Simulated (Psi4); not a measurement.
# C2H5NS (SMILES [H]/N=C(/C)S): M06-2X/cc-pVDZ

What is the energy change on altering one bond length of C2H5NS at M06-2X/cc-pVDZ? 

The calculation is run with Psi4 1.11.

1 further run of the same task is left out (set aside as unsound or not needed).

## (1) Starting point

C2H5NS has 9 atoms, charge 0, and is taken as a singlet. SMILES: `[H]/N=C(/C)S`. The shape is that of a PBE0-D4/def2-TZVP optimisation. This is one conformer, not always the lowest.

Bond lengths: C1–C2 1.494 Å, C2–N3 1.262 Å, C2–S4 1.781 Å, C1–H5 1.093 Å, C1–H6 1.093 Å, C1–H7 1.089 Å, N3–H8 1.019 Å, S4–H9 1.342 Å. Some angles: C1–C2–N3 121.1°, C1–C2–S4 116.7°, N3–C2–S4 122.2°, C2–C1–H5 110.6°, C2–C1–H6 110.6°, C2–C1–H7 108.9°, C2–N3–H8 112.9°, C2–S4–H9 97.8°, H5–C1–H6 107.8°, H5–C1–H7 109.5°.

## (2) The energy at M06-2X/cc-pVDZ

Contents of job.json:

```json
{
 "schema_name": "qcschema_input",
 "schema_version": 1,
 "molecule": {
  "schema_name": "qcschema_molecule",
  "schema_version": 2,
  "symbols": ["C", "C", "N", "S", "H", "H", "H", "H", "H"],
  "geometry": [1.01988519, 1.55581152, -0.63948332, -0.08277, -0.98775985, -0.10299007, 0.70203326, -2.93361084, -1.23682575, -2.5350676, -1.11701711, 2.19737354, 1.83152256, 2.3721732, 1.07487622, -0.43709365, 2.84914008, -1.32450904, 2.48820239, 1.35814617, -2.06736038, -0.21127138, -4.53874421, -0.69239565, -2.6082, 1.35436671, 2.7586222],
  "molecular_charge": 0,
  "molecular_multiplicity": 1,
  "fix_symmetry": "c1",
  "fix_com": true,
  "fix_orientation": true
 },
 "driver": "energy",
 "model": {
  "method": "m06-2x",
  "basis": "cc-pVDZ"
 },
 "keywords": {
  "puream": true,
  "e_convergence": 1e-09,
  "d_convergence": 1e-08,
  "scf_type": "pk",
  "dft_radial_points": 99,
  "dft_spherical_points": 590
 }
}
```

Started as:

```
$ psi4 --qcschema job.json -n 1 --memory 1600MB
```

stdout, cut to the lines that bear on the results:

```text
[...]
  Running in c1 symmetry.
[...]
  Nuclear repulsion =  154.765681991797010
[...]
  Multiplicity = 1
[...]
  Nalpha       = 20
  Nbeta        = 20
[...]
    Number of basis functions: 85
[...]
   @RKS iter   1:  -531.85062956019169   -1.82891e-01   7.73118e-03 ADIIS/DIIS
[...]
   @RKS iter  12:  -532.07538937719551   -4.54747e-12   3.97784e-09 DIIS
[...]
    Orbital Energies [Eh]
    ---------------------
    Doubly Occupied:
       1A    -89.931886     2A    -14.745577     3A    -10.627657
       4A    -10.558432     5A     -8.278134     6A     -6.196564
       7A     -6.193900     8A     -6.189802     9A     -1.027276
      10A     -0.863074    11A     -0.814023    12A     -0.634566
      13A     -0.556959    14A     -0.508398    15A     -0.507660
      16A     -0.469710    17A     -0.406341    18A     -0.399677
      19A     -0.329263    20A     -0.304955
[...]
  @RKS Final Energy:  -532.07538937719551
   => Energetics <=
    Nuclear Repulsion Energy =            154.7656819917970097
    One-Electron Energy =               -1036.9689771760022268
    Two-Electron Energy =                 371.7327233670208102
    DFT Exchange-Correlation Energy =     -21.6048175600110994
    Empirical Dispersion Energy =           0.0000000000000000
    VV10 Nonlocal Energy =                  0.0000000000000000
    Total Energy =                       -532.0753893771955063
[...]
 Multipole Moments:
 ------------------------------------------------------------------------------------
     Multipole            Electronic (a.u.)      Nuclear  (a.u.)        Total (a.u.)
 ------------------------------------------------------------------------------------
 L = 1.  Multiply by 2.5417464519 to convert [e a0] to [Debye]
 Dipole X            :         28.7616048          -28.9609977           -0.1993929
 Dipole Y            :         32.2656130          -31.6041577            0.6614553
 Dipole Z            :        -21.4737449           21.7945894            0.3208445
 Magnitude           :                                                    0.7617230
[...]
```

The result, in JSON:

```text
{
 "driver": "energy",
 "model": {
  "method": "m06-2x",
  "basis": "cc-pVDZ"
 },
 "success": true,
 "return_result": -532.0753893771955,
 "properties": {
  "calcinfo_nbasis": 85,
  "calcinfo_nmo": 85,
  "calcinfo_nalpha": 20,
  "calcinfo_nbeta": 20,
  "calcinfo_natom": 9,
  "nuclear_repulsion_energy": 154.765681991797,
  "return_energy": -532.0753893771955,
  "scf_one_electron_energy": -1036.9689771760022,
  "scf_two_electron_energy": 371.7327233670208,
  "scf_xc_energy": -21.6048175600111,
  "scf_dipole_moment": [-0.19939291617793486, 0.6614552988152482, 0.3208445479352591],
  "scf_total_energy": -532.0753893771955,
  "scf_iterations": 12
 }
}
```

Wall time 30 s (1 thread of AMD EPYC 9R45 (Zen 5), shared host); peak memory 1.1 GiB.

## (3) The distorted shape, same level

Contents of calc.inp:

```
memory 1600 mb

molecule m {
  C
  C 1 1.494251
  N 2 1.262044 1 121.07247
  S 2 2.6709 3 122.24245 1 -179.99165
  H 1 1.092752 2 110.60105 3 -120.44911
  H 1 1.092818 5 107.76417 2 120.99201
  H 1 1.088853 5 109.48811 6 118.99761
  H 3 1.018853 2 112.93399 1 -179.99152
  H 4 1.341658 2 97.75371 3 -179.95637
  units angstrom
  symmetry c1
  no_reorient
  no_com
}

set {
  basis                cc-pVDZ
  reference            rks
  puream               true
  e_convergence        1e-09
  d_convergence        1e-08
  scf_type             pk
  dft_radial_points    99
  dft_spherical_points 590
}

e_tot, wfn = energy('m06-2x', return_wfn=True)
oeprop(wfn, 'LOWDIN_CHARGES', 'DIPOLE', 'MAYER_INDICES')
```

Started as:

```
$ psi4 -n 1 calc.inp calc.out
```

calc.out, cut to the lines that bear on the results:

```text
[...]
  Running in c1 symmetry.
[...]
  Nuclear repulsion =  132.842201472773382
[...]
  Multiplicity = 1
[...]
  Nalpha       = 20
  Nbeta        = 20
[...]
    Number of basis functions: 85
[...]
   @RKS iter   1:  -531.82007368554503   -7.15450e-01   6.87579e-03 ADIIS/DIIS
[...]
   @RKS iter  12:  -531.99389259003613   -1.51203e-11   8.27782e-09 DIIS
[...]
    Orbital Energies [Eh]
    ---------------------
    Doubly Occupied:
       1A    -89.905873     2A    -14.801629     3A    -10.679384
       4A    -10.586659     5A     -8.245340     6A     -6.163371
       7A     -6.162070     8A     -6.156465     9A     -1.051801
      10A     -0.859922    11A     -0.758074    12A     -0.665059
      13A     -0.550732    14A     -0.522175    15A     -0.503041
      16A     -0.455331    17A     -0.415397    18A     -0.410405
      19A     -0.293682    20A     -0.278500
[...]
  @RKS Final Energy:  -531.99389259003613
   => Energetics <=
    Nuclear Repulsion Energy =            132.8422014727733824
    One-Electron Energy =                -993.1939955535295894
    Two-Electron Energy =                 349.8754396578884212
    DFT Exchange-Correlation Energy =     -21.5175381671683148
    Empirical Dispersion Energy =           0.0000000000000000
    VV10 Nonlocal Energy =                  0.0000000000000000
    Total Energy =                       -531.9938925900361255
[...]
 Multipole Moments:
 ------------------------------------------------------------------------------------
     Multipole            Electronic (a.u.)      Nuclear  (a.u.)        Total (a.u.)
 ------------------------------------------------------------------------------------
 L = 1.  Multiply by 2.5417464519 to convert [e a0] to [Debye]
 Dipole X            :          0.0011330           -0.0017245           -0.0005915
 Dipole Y            :          1.2502725           -1.8410766           -0.5908041
 Dipole Z            :          4.2980857           -5.1920912           -0.8940055
 Magnitude           :                                                    1.0715856
[...]
```

It took 29 s on 1 thread of AMD EPYC 9R45 (Zen 5), shared host; peak memory 1.1 GiB.

## (4) Outcome

Level: M06-2X/cc-pVDZ.

| quantity | value |
| --- | --- |
| first shape: total energy | -532.07539 Eh |
| first shape: dipole moment | 1.94 D |
| first shape: HOMO energy | -8.30 eV |
| first shape: LUMO energy | 1.31 eV |
| first shape: HOMO–LUMO gap | 9.60 eV |
| distorted shape: total energy | -531.99389 Eh |
| distorted shape: dipole moment | 2.72 D |
| distorted shape: HOMO energy | -7.58 eV |
| distorted shape: LUMO energy | -1.91 eV |
| distorted shape: HOMO–LUMO gap | 5.67 eV |
| energy change with the C2–S4 bond stretched from 1.781 to 2.671 Å | 2.218 eV |

**Reading.** With the C2–S4 bond stretched from 1.781 to 2.671 Å the energy rises by 2.22 eV (214 kJ/mol). The first shape isn't relaxed at this level, so the change isn't measured from a minimum.
